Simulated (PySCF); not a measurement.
An unknown is described by computed data only.

Elements present: C, H and S. Monoisotopic mass: 74.0190 u.

- Rotational structure: rotational constants A, B, C: 8.861, 4.970, 3.313 GHz [PBE0-D3(BJ)/def2-TZVP]
- NMR, other nuclei: isotropic shieldings of nuclei other than C and H, by class: -463 (1 S) ppm [GIAO PBE0/pcSseg-2]
- Polarisability: 61.0 au [CAM-B3LYP/aug-cc-pVTZ]
- Dipole: 2.96 D [CAM-B3LYP/aug-cc-pVTZ]
- Triplet: lowest triplet excitation (Tamm–Dancoff): 2.16 eV [TDA CAM-B3LYP/aug-cc-pVTZ]
- 1H NMR: chemical shifts (computed TMS as zero) by class: 3.01 (6 H) ppm [GIAO PBE0/pcSseg-2]
- 13C NMR: chemical shifts (computed TMS as zero) by class: 278.7 (1 C), 44.6 (2 C) ppm [GIAO PBE0/pcSseg-2]
- UV, first state: lowest singlet excitation: 2.60 eV (476 nm, f = 0.000) [TDDFT CAM-B3LYP/aug-cc-pVTZ]

The electronic properties come from PySCF, for the isolated species, density fitting. Levels stand in brackets. Geometry: PBE0-D3(BJ)/def2-TZVP; no solvent, vibrations or thermal averaging. NMR classes are plain means over equivalent atoms (diastereotopic ones count apart unless rotation or inversion swaps them), as if these changed places fast.

Question: Which formula fits the mass and the elements?

Answer: C3H6S (calculated 74.0190). No other formula that holds each of these elements comes within 0.0003 u with a fitting electron parity and a possible valence count.

Question: What is the compound? Reason from the data.

Answer: Numbering: `[CH3:1][C:2]([CH3:3])=[S:4]`. Its formula, C3H6S, gives 1 degree of unsaturation: 0 rings and 1 π bond in the structure found. 3 carbons fall into 2 classes; from least to most shielded: thiocarbonyl carbon [C2] (278.7 ppm), methyl carbon [C1/C3] (44.6 ppm, 2 C). All hydrogens form one class (3.01 ppm): methyl hydrogen. The other shieldings belong to: -463 ppm, thiocarbonyl sulfur [S4]. S1 is mainly HOMO→LUMO (weight 0.97); the largest Löwdin shares of the orbital it empties are 0.67 on the thiocarbonyl sulfur and 0.21 on the thiocarbonyl carbon, of the orbital it fills 0.41 on the thiocarbonyl sulfur, 0.33 on the thiocarbonyl carbon and 0.08 on each of 2 atoms of one kind (methyl carbon). By its constants the optimised geometry is an asymmetric top. Structure: thioacetone (`CC(C)=S`). Computed isomers that give other values at the same levels: `C=CSC` (rotational constant A: 10.736 GHz; this holds for the one conformer computed); `C[C@H]1CS1` (lowest singlet excitation: 4.82 eV (257 nm, f = 0.000)); `C1CSC1` (13C chemical shifts (computed TMS as zero) by class: 31.9 (2 C), 31.2 (1 C) ppm). The assignments are read from this structure; whether some other isomer fits the data as well wasn't checked.

Wall-clock times with 10 atoms in the input: PBE0/pcSseg-2 NMR shielding (2 runs), 14 to 19 s each; TDDFT CAM-B3LYP/aug-cc-pVTZ (2 runs), 29 to 32 s each; PBE0-D3(BJ)/def2-TZVP geometry optimisation (2 runs), 41 s to 1.8 min each. They ran on one thread of various Arm Neoverse and Intel Xeon processors. The times give a sense of scale, and aren't a controlled comparison. The hosts were shared with other jobs, which can slow a run.
